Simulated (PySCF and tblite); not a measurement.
The numbers below are computed, except where a source is named.
C₃H₆O, numbered as in [CH3:1][CH2:2][CH:3]=[O:4].

Geometries PBE0-D3(BJ)/def2-SVP; weights from PBE0-D3(BJ)/def2-TZVP (IEF-PCM, chloroform) energies and GFN2-xTB thermal corrections, with symmetry numbers and mirror pairs. Conformers within 3 kcal/mol (GFN2-xTB free energy) were kept, 8 at most. GIAO shieldings: wB97X-D/pcSseg-1 (IEF-PCM, chloroform). Shifts are against TMS (¹H), TMS (¹³C) at the same level. Codes: tblite and PySCF.

(1) List the conformer-averaged shifts at 298.15 K.

(2) How do the conformers differ?

(3) Which signal moves most, for its nucleus, between 200 and 400 K through the change of populations alone?

Shifts are unscaled: against experiment ¹³C can be off by 15 ppm or more and ¹H by 0.8 ppm.

Answers

(1) ¹H: 9.76 (H3, 1H), 2.41 (H2, 2H), 1.05 (H1, 3H) ppm. ¹³C: 212.7 (C3), 42.0 (C2), 7.9 (C1) ppm.

(2) Torsions listed: C1–C2–C3–O4. Of a mirror pair one member is shown.
```csv
conformer,shape,weight %
1,-1°,78.8
2,137°,21.2
```

```csv
signal,1,2,average
H1,0.99,1.28,1.05
H2,2.49,2.12,2.41
H3,9.80,9.59,9.76
C1,7.5,9.2,7.9
C2,42.1,41.6,42.0
C3,212.3,214.4,212.7
```

(3) H2: 2.45 ppm at 200 K, 2.43 ppm at 250 K, 2.41 ppm at 298.15 K, 2.39 ppm at 350 K, 2.38 ppm at 400 K.

The calculation behind this (10 atoms in its input) took 37 s (wall time) on one thread of Arm Neoverse V2. The host was shared with other jobs, which can slow a run.
